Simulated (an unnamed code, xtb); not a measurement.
# Isomers of C3H5F in order of energy

5 gas-phase structures of C3H5F, found in a search over its isomers (lower ones may exist). Each was relaxed with GFN2-xTB; where two conformers were screened, the lower at r2SCAN-D4/def2-SVP is listed:

A. `C=C(C)F`, a singlet
B. `FC1CC1`, a singlet
C. `C/C=C\F`, a singlet
D. `C/C=C/F`, a singlet
E. `C=CCF`, a singlet

Problem. Estimate their order in r2SCAN-D4/def2-SVP energy at these geometries, lowest first.

Solution. Calculated order at r2SCAN-D4/def2-SVP: A (0.0), C (14.9), D (19.8), E (37.7), B (48.2) kJ/mol.

Energies above the lowest of each column, in kJ/mol; the last columns are at PBE0-D3(BJ)/def2-SVP geometries (a dash: not run or not comparable):

```json
{"structure": "A", "GFN2-xTB": "0.0", "HF/STO-3G": "0.0", "r2SCAN-D4/def2-SVP": "0.0", "PBE0-D3(BJ)/def2-SVP": "0.0", "CCSD(T)/def2-TZVP": "0.0"}
{"structure": "C", "GFN2-xTB": "9.2", "HF/STO-3G": "7.6", "r2SCAN-D4/def2-SVP": "14.9", "PBE0-D3(BJ)/def2-SVP": "13.3", "CCSD(T)/def2-TZVP": "15.7"}
{"structure": "D", "GFN2-xTB": "6.3", "HF/STO-3G": "8.1", "r2SCAN-D4/def2-SVP": "19.8", "PBE0-D3(BJ)/def2-SVP": "17.1", "CCSD(T)/def2-TZVP": "18.4"}
{"structure": "E", "GFN2-xTB": "29.3", "HF/STO-3G": "42.9", "r2SCAN-D4/def2-SVP": "37.7", "PBE0-D3(BJ)/def2-SVP": "34.6", "CCSD(T)/def2-TZVP": "–"}
{"structure": "B", "GFN2-xTB": "4.2", "HF/STO-3G": "11.2", "r2SCAN-D4/def2-SVP": "48.2", "PBE0-D3(BJ)/def2-SVP": "38.5", "CCSD(T)/def2-TZVP": "–"}
```

Every level run on A puts it lowest or level with the lowest. Flexible structures stand in one conformer each, not always the lowest. Frequencies (PBE0-D3(BJ)/def2-SVP) were run for A, C, D alone.

Over these structures GFN2-xTB departs from r2SCAN-D4/def2-SVP by 11.9 kJ/mol on average once a common shift is removed. The r2SCAN-D4/def2-SVP energy: about 1.1 s on a shared host (unnamed code).

Hardware for the timed runs behind this: 2 threads of Arm Neoverse V2. The machines were shared with other jobs. The unnamed code was a development build.
